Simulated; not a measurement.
Compare A (`C=C1CC1C`) with its isomer B (`C=C=C(C)C`).

Calculated with an electronic-structure code (gas phase, PBE0-D4/def2-TZVP geometries, no zero-point term in ΔE). CCSD(T)/CBS adds triple-zeta CCSD(T) − MP2 to the extrapolated MP2 energy (def2 sets, frozen cores). Functionals use def2-TZVPP. B3LYP here is the variant with VWN-RPA as its local correlation; programs differ in this.

(1) Which is lower in electronic energy at CCSD(T)/CBS, and by how much? (Best estimate.)

(2) Give E(B) − E(A) in kcal/mol with MP2/def2-TZVPP, PBE-D4, HF/def2-TZVPP, B3LYP-D4, PBE0-D4, ωB97M-V, B2PLYP. (Best estimate.)

Largest T1 diagnostic: 0.011.

Answers

(1) Computed: B, by 7.9 kcal/mol.

(2) The calculation gave: MP2/def2-TZVPP -6.0, PBE-D4 -6.9, HF/def2-TZVPP -9.5, B3LYP-D4 -9.9, PBE0-D4 -5.2, ωB97M-V -7.0, B2PLYP -9.0. None reverses the order clearly.

In def2-TZVPP, CCSD(T) changes the Hartree–Fock value by +1.6 kcal/mol (the triples alone add −0.3 kcal/mol) and MP2 changes it by +3.4 kcal/mol. From PBE to PBE0 (25 % exact exchange), in def2-TZVPP and without D4, E(B) − E(A) moves by +1.7 kcal/mol.

Wall times of runs on species here (13 atoms): PBE-D4/def2-TZVPP single point (2 runs), 2.6 to 2.7 s each; CCSD(T)/def2-TZVPP single point (2 runs), 2.9 to 3.2 min each. They ran on 4 threads of Arm Neoverse V1. The hosts were shared, and the program was a development build.
